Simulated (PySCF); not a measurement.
Gas-phase reaction: (CH3)2SiF2 + 2 C3H8 = SiH2F2 + 4 C2H5

Energies from PySCF, thermal terms from the rigid-rotor harmonic-oscillator model, ideal gas at 1 bar. S°(298 K) at PBE0/def2-TZVP differs from the NASA 1993 table for C2H5 (+9 J/mol/K); whether the harmonic model or the table's entry is off was not settled. † marks an energy on the PBE0/def2-TZVP geometry and frequencies; other levels use their own. MP2 and CCSD(T) freeze the core. Open shells (unrestricted): C2H5 (multiplicity 2); the rest are closed-shell singlets. MP2 isn't extrapolated to the basis-set limit; its ΔH°(298 K) is 858.6 kJ in def2-SVP and 875.7 kJ in def2-TZVPP. CCSD(T) isn't extrapolated to the basis-set limit. The harmonic model lacks anharmonicity and excited electronic states, which grow with temperature; levels with a mode under 35 cm⁻¹ are left out. Internal rotation in (CH3)2SiF2, C3H8, C2H5 is treated as a harmonic vibration of one conformer, which makes the entropy rough.

| level | ΔE electronic, kJ | ΔH°(298 K), kJ | ΔS°(298 K), J/K | ΔG°(1800 K), kJ |
|---|---|---|---|---|
| BLYP/def2-TZVP† | 803 | 748 | 413 | 2 |
| CCSD(T)/def2-SVP† | 876 | 820 | 413 | 75 |
| MP2/def2-SVP† | 914 | 859 | 413 | 113 |
| PBE0/def2-SVP† | 881 | 826 | 413 | 80 |
| PBE0/def2-TZVP | 862 | 806 | 413 | 61 |
| r2SCAN/def2-TZVP† | 824 | 769 | 413 | 24 |
| LDA/def2-TZVP† | 1017 | 961 | 413 | 216 |
| ωB97M-V/def2-TZVP† | 905 | 849 | 413 | 104 |
ΔH° is lowest at BLYP/def2-TZVP† and highest at LDA/def2-TZVP†. No reference value is set beside these.
